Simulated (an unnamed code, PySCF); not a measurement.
Dimer: HCl (SMILES Cl) (first 2 atoms) with H2S (SMILES S); geometry from B3LYP-D3(BJ)/def2-TZVP, rigid monomers moved along the line of their centres of mass till H2···S3 is 2.15 Å.
(charge 0, multiplicity 1):
```xyz
5

Cl    -0.235     0.316    -0.702
H     -0.512     0.486     0.557
S     -0.863     0.598     2.674
H      0.431     0.364     2.948
H     -1.177    -0.706     2.737
```

Monomers are frozen at their geometry in the pair; levels with a basis set take the counterpoise correction.

Frozen-core correlation. CBS: X⁻³ extrapolation of the correlation energy, Hartree–Fock from the larger set. Rows in 6-31G* carry no dispersion term and start afresh at each structure (6-31G* with six Cartesian d functions). MP2/6-31G* freezes PySCF's default core.

The values were computed with the unnamed code (Gaussian orbitals); PySCF for 6-31G* rows.

### Question
Give the interaction energy at the level SCS-MP2/aug-cc-pV(T+d)Z.

### Answer
-6 kJ/mol

### Question
Give the interaction energy at the level MP2/6-31G*.

### Answer
2 kJ/mol

### Question
Give the interaction energy at the level MP2/CBS(aug-cc-pV(T+d)Z, aug-cc-pV(Q+d)Z) + ΔCCSD(T)/aug-cc-pV(T+d)Z.

### Answer
-10 kJ/mol

The unnamed code is a first-principles code.
